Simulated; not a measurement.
Stretching the C1–O2 bond in CH4O (SMILES CO) (multiplicity 1 held, fragments rigid). Energies count from the point at 1.421 Å.
Geometry at that point (charge 0, multiplicity 1):
```xyz
6

C     -0.630     0.155     0.150
O      0.679    -0.248    -0.229
H     -0.799     0.050     1.228
H     -1.325    -0.502    -0.371
H     -0.846     1.188    -0.143
H      1.317     0.317     0.217
```

Restricted levels (R-, RO-) in cc, def2 and unpolarised 6-31G sets keep to the state of the molecule at rest. U- levels take the lowest unrestricted solution at each point, which mixes spins at long bonds. Active spaces are followed from a long bond inwards. Curves can end on different states.

Frozen-core correlation.

Programs: an electronic-structure code (Gaussian orbitals).

Energies in kJ/mol.

```
R (Å)  U-HF/cc-pVDZ  R-CCSD(T)/cc-pVDZ  CASSCF(4,3)/cc-pVDZ  SC-NEVPT2 on CASSCF(4,3)/cc-pVDZ  FIC-MRCISD+Q on CASSCF(4,3)/cc-pVDZ
-----  ------------  -----------------  -------------------  --------------------------------  -----------------------------------
1.137           233                255                  258                               265                                  255
1.279            36                 47                   50                                51                                   47
1.421             0                  0                    0                                 0                                    0
1.563            38                 26                   22                                24                                   26
1.705           108                 82                   72                                80                                   82
1.918           214                177                  157                               178                                  176
2.131           252                260                  228                               266                                  258
2.486           266                346                  300                               363                                  345
2.841           268                367                  329                               405                                  383
3.268           269                342                  341                               422                                  399
3.836           270                293                  345                               428                                  405
4.546           270                255                  346                               430                                  406
```

Doubts at one or more of the structures used: a spin-contaminated determinant (U-HF/cc-pVDZ); a restricted determinant that unrestricted orbitals would lower (R-CCSD(T)/cc-pVDZ); other coupled-cluster roots lie near (R-CCSD(T)/cc-pVDZ); T1 above 0.05 (R-CCSD(T)/cc-pVDZ); active orbitals that take no part (CASSCF(4,3)/cc-pVDZ, SC-NEVPT2 on CASSCF(4,3)/cc-pVDZ, FIC-MRCISD+Q on CASSCF(4,3)/cc-pVDZ).

The program is a first-principles code.
